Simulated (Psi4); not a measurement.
# Cl2 (chlorine): PBE0/6-311+G(d,p) (sweep point 4)

Aim: the vertical electron affinity of Cl2 (chlorine) at PBE0/6-311+G** (sweep point 4), from 2 runs. 

The results are computed with Psi4 1.11.

4 further runs of the same task are left out: 4 set aside as unsound or not needed.

## 1. The molecule

The species is Cl2 (2 atoms), meant as a singlet with charge 0. As SMILES, `ClCl`. The shape is that of a GFN2-xTB optimisation.

Bond lengths: Cl1–Cl2 2.016 Å.

## 2. A single-point energy at PBE0/6-311+G(d,p) (sweep point 4)

Input file input.inp:

```
memory 1600 MB

molecule system {
  Cl     1.62488101    -0.54104749     0.83310466
  Cl    -1.62488101     0.54104749    -0.83310466
  units au
  symmetry c1
}

set basis 6-311+G**
set puream true
set scf_type pk
set dft_radial_points 50
set dft_spherical_points 194

energy('pbe0')
```

The run is started by

```bash
$ psi4 input.inp input.out -n 1
```

input.out:

```text
[...]
  Running in c1 symmetry.
[...]
  Nuclear repulsion =   75.873834040396886
[...]
  Multiplicity = 1
[...]
  Nalpha       = 17
  Nbeta        = 17
[...]
    Number of basis functions: 60
[...]
   @RKS iter   1:  -920.06065838456720   -6.26898e-02   3.52435e-03 DIIS/ADIIS
[...]
   @RKS iter   6:  -920.07314772675636   -3.56549e-08   1.34285e-07 DIIS
[...]
    Orbital Energies [Eh]
    ---------------------
    Doubly Occupied:
       1A   -101.789114     2A   -101.789113     3A     -9.595685
       4A     -9.595672     5A     -7.336582     6A     -7.336447
       7A     -7.320982     8A     -7.320982     9A     -7.320975
      10A     -7.320975    11A     -0.965862    12A     -0.797139
      13A     -0.493070    14A     -0.426824    15A     -0.426824
      16A     -0.326648    17A     -0.326648
[...]
  @RKS Final Energy:  -920.07314772675636
   => Energetics <=
    Nuclear Repulsion Energy =             75.8738340403968863
    One-Electron Energy =               -1420.9633527534635959
    Two-Electron Energy =                 467.3982774032517113
    DFT Exchange-Correlation Energy =     -42.3819064169411845
    Empirical Dispersion Energy =           0.0000000000000000
    VV10 Nonlocal Energy =                  0.0000000000000000
    Total Energy =                       -920.0731477267562468
[...]
 Multipole Moments:
 ------------------------------------------------------------------------------------
     Multipole            Electronic (a.u.)      Nuclear  (a.u.)        Total (a.u.)
 ------------------------------------------------------------------------------------
 L = 1.  Multiply by 2.5417464519 to convert [e a0] to [Debye]
 Dipole X            :         -0.0000000            0.0000000           -0.0000000
 Dipole Y            :         -0.0000000            0.0000000           -0.0000000
 Dipole Z            :          0.0000000            0.0000000            0.0000000
 Magnitude           :                                                    0.0000000
[...]
```

Run time: 1.9 s. Hardware: 1 thread of Intel Xeon Platinum 8488C (Sapphire Rapids), shared host; peak memory 0.24 GiB.

## 3. The doublet anion at the same level

Input file cl2.dat:

```
memory 1600 MB

molecule {
  -1 2
  Cl     1.62488101    -0.54104749     0.83310466
  Cl    -1.62488101     0.54104749    -0.83310466
  units bohr
  symmetry c1
}

set {
  reference uks
  puream true
  scf_type pk
  dft_radial_points 50
  dft_spherical_points 194
  maxiter 150
}

result, w = energy('pbe0/6-311+G**', return_wfn=True)
print_variables()
```

The run is started by

```bash
$ psi4 cl2.dat cl2.out -n 1
```

cl2.out:

```text
[...]
  Running in c1 symmetry.
[...]
  Nuclear repulsion =   75.873834040396886
[...]
  Multiplicity = 2
[...]
  Nalpha       = 18
  Nbeta        = 17
[...]
    Number of basis functions: 60
[...]
   @UKS iter   1:  -920.02915614677420   -3.11875e-02   6.79676e-03 ADIIS/DIIS
[...]
   @UKS iter   7:  -920.11506646334260   -3.60388e-08   7.35638e-07 DIIS
[...]
   @S^2 Observed:                7.518224494E-01
[...]
    Orbital Energies [Eh]
    ---------------------
    Alpha Occupied:
       1A   -101.486723     2A   -101.486722     3A     -9.298050
       4A     -9.298033     5A     -7.037444     6A     -7.037317
       7A     -7.024716     8A     -7.024716     9A     -7.024714
      10A     -7.024714    11A     -0.695183    12A     -0.535697
      13A     -0.240399    14A     -0.167574    15A     -0.167574
      16A     -0.067872    17A     -0.067872    18A      0.041269
    Alpha Virtual:
      19A      0.193063    20A      0.201323    21A      0.223037
      22A      0.223037    23A      0.248649    24A      0.248649
      25A      0.249692    26A      0.335315    27A      0.604074
[...]
  @UKS Final Energy:  -920.11506646334260
   => Energetics <=
    Nuclear Repulsion Energy =             75.8738340403968863
    One-Electron Energy =               -1430.7157518694739338
    Two-Electron Energy =                 477.3431713184271530
    DFT Exchange-Correlation Energy =     -42.6163199526926562
    Empirical Dispersion Energy =           0.0000000000000000
    VV10 Nonlocal Energy =                  0.0000000000000000
    Total Energy =                       -920.1150664633426004
[...]
 Multipole Moments:
 ------------------------------------------------------------------------------------
     Multipole            Electronic (a.u.)      Nuclear  (a.u.)        Total (a.u.)
 ------------------------------------------------------------------------------------
 L = 1.  Multiply by 2.5417464519 to convert [e a0] to [Debye]
 Dipole X            :         -0.0000000            0.0000000           -0.0000000
 Dipole Y            :          0.0000000            0.0000000            0.0000000
 Dipole Z            :         -0.0000000            0.0000000           -0.0000000
 Magnitude           :                                                    0.0000000
[...]
```

Wall time 2.2 s (1 thread of Intel Xeon Platinum 8488C (Sapphire Rapids), shared host); peak memory 0.24 GiB.

## 4. Summary of results

At PBE0/6-311+G** (sweep point 4):

```
                                         quantity          value
                        singlet Cl2: total energy  -920.07315 Eh
                       singlet Cl2: dipole moment         0.00 D
                         singlet Cl2: HOMO energy       -8.89 eV
                         singlet Cl2: LUMO energy       -3.53 eV
                       singlet Cl2: HOMO–LUMO gap        5.36 eV
                      doublet anion: total energy  -920.11507 Eh
doublet anion: HOMO energy (highest over α and β)        1.12 eV
 doublet anion: LUMO energy (lowest over α and β)        3.99 eV
                              doublet anion: ⟨S²⟩          0.752
vertical electron affinity (to the doublet anion)       1.141 eV
```

**Reading.** At fixed nuclei the extra electron is bound by 1.14 eV (26 kcal/mol). The HOMO (doublet anion) lies at positive energy, 1.12 eV; only total energies tell whether the electron is bound.
